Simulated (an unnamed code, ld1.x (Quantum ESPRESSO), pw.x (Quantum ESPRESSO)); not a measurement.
**From atom to crystal: ultrasoft potential for carbon**

ld1.x (Quantum ESPRESSO) 7.5 input, shortened:

```
&input
   title='C', zed=6., rel=1, dft='PW', iswitch=3,
   config='[He] 2s1 2p3 3d-2'
 /
 &inputp
   pseudotype=3, tm=.true., lloc=-1, rcloc=1.84,
   nlcc=.true.,
   which_augfun='PSQ', rmatch_augfun_nc=.true.
 /
6
2S  1  0   1.00   0.00  0.82  1.16  0.0
2S  1  0   0.00   2.10  0.82  1.16  0.0
2P  2  1   3.00   0.00  2.86  3.42  0.0
2P  2  1   0.00   0.25  2.86  3.42  0.0
3D  3  2  -2.00   0.45  2.80  3.08  0.0
3D  3  2  -2.00   1.85  2.80  3.08  0.0
 &test
   configts(1)='2s1 2p3'
 /
```

Atomic tests: configuration tests: 2 of 9 tests not solved or not reliable; lowest eigenvalue of the overlap operator: -0.21 (p channel); it is negative, so in a basis up to 400 Ry S is not positive definite; density cutoff estimated by the generator: 445 Ry.

Crystal test: diamond C in pw.x 7.5, no spin, 13³ k-points, Fermi–Dirac smearing 0.01 Ry, cutoffs 40/720 Ry. 

pw.x input:

```
&control
  calculation='scf', prefix='x', pseudo_dir='./', outdir='./tmp', tstress=.true., disk_io='none'
/
&system
  ibrav=0, nat=2, ntyp=1, ecutwfc=40, ecutrho=720, nbnd=11,
  occupations='smearing', smearing='fd', degauss=0.01
/
&electrons
  conv_thr=1e-09, mixing_beta=0.4, electron_maxstep=70
/
ATOMIC_SPECIES
C 1.0 C.UPF
CELL_PARAMETERS angstrom
  0.00000000 1.76570891 1.76570891
  1.76570891 0.00000000 1.76570891
  1.76570891 1.76570891 0.00000000
ATOMIC_POSITIONS crystal
C 0.0000 0.0000 0.0000
C 0.2500 0.2500 0.2500
K_POINTS automatic
13 13 13 0 0 0
```

```bash
pw.x < C.scf.in > C.scf.out
```

How does the run end?

Failed (cdiaghg: S matrix not positive definite). The atomic test gives a lowest overlap eigenvalue of -0.21 in the p channel. The largest radius (3.42 bohr) exceeds half the bond length (1.44 bohr), so the spheres overlap, which is one possible source of error among others. The ghost test of this file was not conclusive. Its overlap operator is not positive definite. Atomic configuration tests: 2 of 9 tests not solved or not reliable. The log shows:

```
Message from routine setup:
     using ibrav=0 with symmetry is DISCOURAGED, use correct ibrav instead
     lattice parameter (alat)  =       4.7188  a.u.
     unit-cell volume          =      74.2992 (a.u.)^3
     number of electrons       =         8.00
     number of Kohn-Sham states=           11
     kinetic-energy cutoff     =      40.0000  Ry
     charge density cutoff     =     720.0000  Ry
     scf convergence threshold =      1.0E-09
     Exchange-correlation= PW
     number of k points=    84  Fermi-Dirac smearing, width (Ry)=  0.0100
     iteration #  1     ecut=    40.00 Ry     beta= 0.40
     Error in routine cdiaghg (34):
     S matrix not positive definite
```
